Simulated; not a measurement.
The same path of ClH5Si2 (8 atoms, charge 0, multiplicity 1) was run twice with different band settings. Lost on the way: Si1–Si2, Si1–H6. Made: Si2–H6.

Theory: RKS B3LYP-D4/def2-SVPD.

Relaxed end points:

```xyz
8
Properties=species:S:1:pos:R:3
Si 0.403 -0.005 -0.052
Si 1.020 0.001 2.215
H -0.190 -0.196 3.060
H 1.987 -1.107 2.471
H 1.661 1.303 2.552
H 1.564 0.210 -0.959
Cl -0.936 1.593 -0.368
H -0.303 -1.254 -0.448
```

```xyz
8
Properties=species:S:1:pos:R:3
Si -0.863 0.223 -0.149
Si 1.237 -0.092 2.199
H 0.406 -0.864 3.155
H 2.666 -0.497 2.267
H 1.075 1.370 2.376
H 0.782 -0.470 0.800
Cl 0.231 1.786 -1.146
H -0.327 -0.910 -1.031
```

Common settings: movable images 5; climbing image yes; spring 5.0 eV/Å²; optimiser quadratic models (default); start path through a guess of the saddle point; iteration limit 60; end points relaxed.

| run | force threshold |
| --- | --- |
| 1 | 0.05 eV/Å |
| 2 | 0.5 eV/Å |

Task: What does each run give, and how far can it be trusted?

Result: Run 1: converged after 9 iterations, highest image 2.054 eV above the first end. Neighbouring images differ by up to 1.2 eV, so the band resolves the path poorly. A vibrational analysis at the climbing image gives 2 clearly imaginary modes (552i, 93i cm⁻¹): a point of higher order. A lower path may pass nearby, or the ends, which weren't checked, may share the extra mode.
Run 2: converged after 8 iterations, highest image 2.056 eV above the first end. The threshold of 0.5 eV/Å is loose, so the images may lie well off the minimum-energy path. Another band between the same ends (5 images) ends at a top of the same energy, where a vibrational analysis finds 2 clearly imaginary modes.
The orbitals stay closed-shell, which can raise the energy where a bond breaks towards radicals; this wasn't checked here.

Wall time of the runs, where recorded: B3LYP-D4/def2-SVPD relaxation (2 runs, 8 atoms), 8.3 to 21 s each; B3LYP-D4/def2-SVPD vibrational analysis, 40 s; B3LYP-D4/def2-SVPD path search (2 runs, 8 atoms), 55 to 59 s each. They ran on 4 threads of Arm Neoverse V2. Launch command: `dft run input.yaml --threads 4 --pin off --max-ram 5120MiB --backend cpu --events-out ev --progress --plain --runs-dir out`. This isn't a like-for-like benchmark. The hosts were shared, so the times are rough. The program was a development build.
